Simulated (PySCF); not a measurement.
## Broadened absorption spectrum of isoxazole

Species: isoxazole, C₃H₃NO.
Z-matrix (Å and degrees, GFN2-xTB geometry), rows numbered from 1:
```
C 
C   1  1.4143
N   2  1.3027  1  110.79
O   3  1.3492  2  107.24  1     0.03
C   4  1.3340  3  109.22  2    -0.04
H   1  1.0689  2  128.32  3  -179.99
H   2  1.0709  1  128.84  3  -179.95
H   5  1.0716  1  132.95  2   179.96
```

Method: TDDFT CAM-B3LYP/def2-SVPD, vertical, gas phase, core orbitals frozen in the response in PySCF.

Broadening: Gaussians 0.5 eV wide at half height, area fixed by f = 4.319×10⁻⁹ ∫ε dν̃. The cross-section is σ = 3.8235×10⁻²¹ ε cm², given in Mb (10⁻¹⁸ cm²). The width is an assumption, not a result. The curve ends short of the highest state used, and states not computed would add to its high-energy end.

```json
{"λ (nm)": "152.8", "σ (Mb)": "2.28"}
{"λ (nm)": "155.6", "σ (Mb)": "1.47"}
{"λ (nm)": "158.4", "σ (Mb)": "3.18"}
{"λ (nm)": "161.1", "σ (Mb)": "5.83"}
{"λ (nm)": "163.9", "σ (Mb)": "8.15"}
{"λ (nm)": "166.7", "σ (Mb)": "8.78"}
{"λ (nm)": "169.5", "σ (Mb)": "7.64"}
{"λ (nm)": "172.2", "σ (Mb)": "6.11"}
{"λ (nm)": "175.0", "σ (Mb)": "6.27"}
{"λ (nm)": "177.8", "σ (Mb)": "9.96"}
{"λ (nm)": "180.5", "σ (Mb)": "16.44"}
{"λ (nm)": "183.3", "σ (Mb)": "23.14"}
{"λ (nm)": "186.1", "σ (Mb)": "26.02"}
{"λ (nm)": "188.8", "σ (Mb)": "23.77"}
{"λ (nm)": "191.6", "σ (Mb)": "17.83"}
{"λ (nm)": "194.4", "σ (Mb)": "11.20"}
{"λ (nm)": "197.2", "σ (Mb)": "5.99"}
{"λ (nm)": "199.9", "σ (Mb)": "2.87"}
{"λ (nm)": "202.7", "σ (Mb)": "1.18"}
{"λ (nm)": "205.5", "σ (Mb)": "0.44"}
{"λ (nm)": "208.2", "σ (Mb)": "0.15"}
{"λ (nm)": "211.0", "σ (Mb)": "0.05"}
{"λ (nm)": "213.8", "σ (Mb)": "0.01"}
{"λ (nm)": "216.5", "σ (Mb)": "0.00"}
```

Question: Where are the band maxima, and which computed states make them?

Answer: 186 nm (6.66 eV), ε about 6800, made up of S2 (97%); 166 nm (7.46 eV), ε about 2300, made up of S3 (55%) and S4 (44%) (ε in L mol⁻¹ cm⁻¹; maxima over ε = 5, shares over 10%). At its high-energy end, 8.11 eV, the curve is still rising (ε about 580, from S4, S5, S6 and S8). The states used: S1 6.48 eV (f 0.0054); S2 6.66 eV (f 0.122); S3 7.36 eV (f 0.027); S4 7.60 eV (f 0.023); S5 8.35 eV (f 0.0035); S6 8.58 eV (f 0.019); S7 8.63 eV (f 0.0014); S8 8.71 eV (f 0.331).

Question: Coming from long wavelengths, where does ε first pass 100 L mol⁻¹ cm⁻¹?

Answer: At about 206 nm (6.02 eV), 0.45 eV below S1.

Question: What would ε be at 6.66 eV, the highest of these maxima, with half the width (0.25 eV)?

Answer: About 13300 L mol⁻¹ cm⁻¹ against 6810, a factor of about 1.96; a lone state at its own centre would give exactly 2.

Question: Does any computed singlet lie in the visible range?

Answer: No computed singlet lies in the visible range (380 to 750 nm); the lowest, at 191 nm, stands 3.21 eV above its violet end (3.26 eV).

The TDDFT CAM-B3LYP/def2-SVPD run behind this (8 atoms in its input) took 10 s (wall time) on one thread (processor not recorded).
